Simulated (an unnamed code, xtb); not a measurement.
Molecule: methanedithione, CS2 (charge 0, singlet). 
Coordinates optimised at B3LYP-D3(BJ)/def2-TZVP (unnamed code):
SMILES: [S+]#C[S-]
```xyz
3

S      0.0000     0.0000    -1.5527
C      0.0000     0.0000     0.0000
S      0.0000     0.0000     1.5527
```

Harmonic wavenumbers from GFN2-xTB (xtb, at its own minimum), cm⁻¹: 304, 304, 704, 1648.

Question: Give the harmonic wavenumbers at B3LYP-D3(BJ)/def2-TZVP (unnamed code, finite differences of forces, unscaled).

Answer: 407, 407, 678, 1562 cm⁻¹. Zero-point energy 4.4 kcal/mol.

Question: From these and the geometry, give the ideal-gas thermochemistry at 298.15 K and 1 atm (rigid rotor, harmonic oscillator).

Answer: Point group D∞h, rotational symmetry number 2. Rotational constants 3.269, 3.269 GHz. S(trans) 38.91, S(rot) 15.61, S(vib) 2.21, S(elec, spin only) 0.00, S 56.7 cal/(mol K). H(298) - H(0) 2.53 kcal/mol; G - E(el) -10.0 kcal/mol. Tabulated S at 1 bar: 56.8 cal/(mol K) (CRC Handbook, as tabulated in the package chemicals).
